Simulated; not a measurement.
**Molecular dynamics of CH₆NSi**

input.yaml

```yaml
crystal:
  periodic: [false, false, false]
  atoms:
    - { symbol: C, position_ang: [-0.371253, 1.068056, -0.68983] }
    - { symbol: "N", position_ang: [-0.945652, 0.178036, 0.516177] }
    - { symbol: Si, position_ang: [0.556761, -0.788277, 0.896305] }
    - { symbol: H, position_ang: [0.527724, 1.707441, -0.424873] }
    - { symbol: H, position_ang: [-1.198299, 1.832869, -0.942144] }
    - { symbol: H, position_ang: [-0.193698, 0.519727, -1.67942] }
    - { symbol: H, position_ang: [0.49169, -1.552116, -0.301727] }
    - { symbol: H, position_ang: [0.344181, -1.588498, 2.078324] }
    - { symbol: H, position_ang: [1.841705, -0.068073, 0.858695] }
magnetization:
  spin_polarized: true
  initial_magnetization: 1
basis:
  gaussian: { orbitals: STO-3G }
hamiltonian:
  xc: pbe
  dispersion: d4
md:
  timestep: 0.5
  n_steps: 266
  ensemble: nvt_langevin
  temperature: 300.0
  initial_velocities: maxwell_boltzmann
  seed: 618111
  friction: 0.001
  masses: [{ species: H, mass: 10.0 }]
```

Run as:

```bash
$ dft run input.yaml --threads 1 --pin off --max-ram 2048MiB --backend cpu --events-out ev --progress --plain --runs-dir out
```

It goes on from the last frame of an earlier run, with new velocities.

Output, in part (one step line in 9, the closing report, with atoms numbered from 0):

```
md step     0: t =     0.00 fs  T =   266.7 K  F+E_penalty+E_count = -10368.71842991 eV  E_kin = 0.310224 eV  (25 SCF iters)
md step     9: t =     4.50 fs  T =   390.9 K  F+E_penalty+E_count = -10368.84114290 eV  E_kin = 0.454710 eV  (21 SCF iters)
md step    18: t =     9.00 fs  T =   405.7 K  F+E_penalty+E_count = -10368.85170630 eV  E_kin = 0.472024 eV  (23 SCF iters)
md step    27: t =    13.50 fs  T =   304.7 K  F+E_penalty+E_count = -10368.76074477 eV  E_kin = 0.354456 eV  (20 SCF iters)
md step    36: t =    18.00 fs  T =   263.5 K  F+E_penalty+E_count = -10368.71396332 eV  E_kin = 0.306497 eV  (22 SCF iters)
md step    45: t =    22.50 fs  T =   321.8 K  F+E_penalty+E_count = -10368.77951673 eV  E_kin = 0.374317 eV  (22 SCF iters)
md step    54: t =    27.00 fs  T =   424.7 K  F+E_penalty+E_count = -10368.87323956 eV  E_kin = 0.494105 eV  (22 SCF iters)
md step    63: t =    31.50 fs  T =   414.1 K  F+E_penalty+E_count = -10368.85416169 eV  E_kin = 0.481719 eV  (22 SCF iters)
md step    72: t =    36.00 fs  T =   444.9 K  F+E_penalty+E_count = -10368.88343253 eV  E_kin = 0.517547 eV  (22 SCF iters)
md step    81: t =    40.50 fs  T =   484.1 K  F+E_penalty+E_count = -10368.92648119 eV  E_kin = 0.563160 eV  (21 SCF iters)
md step    90: t =    45.00 fs  T =   437.0 K  F+E_penalty+E_count = -10368.88526219 eV  E_kin = 0.508414 eV  (23 SCF iters)
md step    99: t =    49.50 fs  T =   309.5 K  F+E_penalty+E_count = -10368.74686884 eV  E_kin = 0.360017 eV  (22 SCF iters)
md step   108: t =    54.00 fs  T =   246.1 K  F+E_penalty+E_count = -10368.69418702 eV  E_kin = 0.286351 eV  (21 SCF iters)
md step   117: t =    58.50 fs  T =   336.2 K  F+E_penalty+E_count = -10368.80618752 eV  E_kin = 0.391120 eV  (25 SCF iters)
md step   126: t =    63.00 fs  T =   385.9 K  F+E_penalty+E_count = -10368.86325807 eV  E_kin = 0.448922 eV  (22 SCF iters)
md step   135: t =    67.50 fs  T =   337.4 K  F+E_penalty+E_count = -10368.84860798 eV  E_kin = 0.392493 eV  (22 SCF iters)
md step   144: t =    72.00 fs  T =   252.6 K  F+E_penalty+E_count = -10368.76350753 eV  E_kin = 0.293884 eV  (21 SCF iters)
md step   153: t =    76.50 fs  T =   285.4 K  F+E_penalty+E_count = -10368.79915836 eV  E_kin = 0.332069 eV  (22 SCF iters)
md step   162: t =    81.00 fs  T =   338.8 K  F+E_penalty+E_count = -10368.87319107 eV  E_kin = 0.394157 eV  (22 SCF iters)
md step   171: t =    85.50 fs  T =   305.1 K  F+E_penalty+E_count = -10368.83946086 eV  E_kin = 0.354991 eV  (22 SCF iters)
md step   180: t =    90.00 fs  T =   321.1 K  F+E_penalty+E_count = -10368.85971053 eV  E_kin = 0.373537 eV  (21 SCF iters)
md step   189: t =    94.50 fs  T =   348.7 K  F+E_penalty+E_count = -10368.87352895 eV  E_kin = 0.405640 eV  (22 SCF iters)
md step   198: t =    99.00 fs  T =   328.1 K  F+E_penalty+E_count = -10368.84592576 eV  E_kin = 0.381695 eV  (22 SCF iters)
md step   207: t =   103.50 fs  T =   278.9 K  F+E_penalty+E_count = -10368.79021612 eV  E_kin = 0.324437 eV  (22 SCF iters)
md step   216: t =   108.00 fs  T =   302.9 K  F+E_penalty+E_count = -10368.82728431 eV  E_kin = 0.352340 eV  (22 SCF iters)
md step   225: t =   112.50 fs  T =   378.7 K  F+E_penalty+E_count = -10368.91547378 eV  E_kin = 0.440538 eV  (22 SCF iters)
md step   234: t =   117.00 fs  T =   337.8 K  F+E_penalty+E_count = -10368.86255681 eV  E_kin = 0.392988 eV  (24 SCF iters)
md step   243: t =   121.50 fs  T =   252.5 K  F+E_penalty+E_count = -10368.75894570 eV  E_kin = 0.293693 eV  (21 SCF iters)
md step   252: t =   126.00 fs  T =   169.1 K  F+E_penalty+E_count = -10368.66158820 eV  E_kin = 0.196775 eV  (21 SCF iters)
md step   261: t =   130.50 fs  T =   202.3 K  F+E_penalty+E_count = -10368.71235376 eV  E_kin = 0.235324 eV  (21 SCF iters)
md step   266: t =   133.00 fs  T =   256.7 K  F+E_penalty+E_count = -10368.77767382 eV  E_kin = 0.298614 eV  (25 SCF iters)
Total energy: -10368.77769417 eV, -381.0455520508 hartree
Atom 0 at    -0.709155     1.070401    -0.696285 Å, force     0.149943     0.297866     0.698001 eV/Å
Atom 1 at    -0.863604     0.069067     0.426857 Å, force    -0.414986    -0.426852     0.989083 eV/Å
Atom 2 at     0.742323    -0.785506     0.783637 Å, force     1.615175    -0.501312     0.428784 eV/Å
Atom 3 at     0.011109     1.849616    -0.317101 Å, force    -0.462784     0.116038    -0.698196 eV/Å
Atom 4 at    -1.730310     1.507033    -0.936842 Å, force     0.974766    -0.214523     0.034135 eV/Å
Atom 5 at    -0.265240     0.545847    -1.561972 Å, force     0.000255     0.312298    -0.612030 eV/Å
Atom 6 at     0.654864    -1.994732    -0.022586 Å, force     0.003656    -0.063882    -0.095767 eV/Å
Atom 7 at     0.966223    -1.231369     2.168305 Å, force    -0.962625     0.152607    -0.145510 eV/Å
Atom 8 at     2.124381    -0.246269     0.597832 Å, force    -0.903399     0.327759    -0.598501 eV/Å
Dipole moment:     0.161926     0.166040    -0.184128 e Å
```

The run went to its last step. A run of 0.13 ps of so small a system gives no equilibrium averages. Limits of this set-up: minimal basis.

The same pairs are bonded in the first frame and the last. Pairs count as bonded within 1.25 times the sum of covalent radii (0.12 Å more for H–H).

Last frame:

```xyz
9
Properties=species:S:1:pos:R:3
C -0.709 1.070 -0.696
N -0.864 0.069 0.427
Si 0.742 -0.785 0.784
H 0.011 1.850 -0.317
H -1.730 1.507 -0.937
H -0.265 0.546 -1.562
H 0.655 -1.995 -0.023
H 0.966 -1.231 2.168
H 2.124 -0.246 0.598
```

Run time: 5.7 min on 1 thread of Intel(R) Xeon(R) 6975P-C (Granite Rapids), with other jobs on the host, peak memory 0.11 GiB.
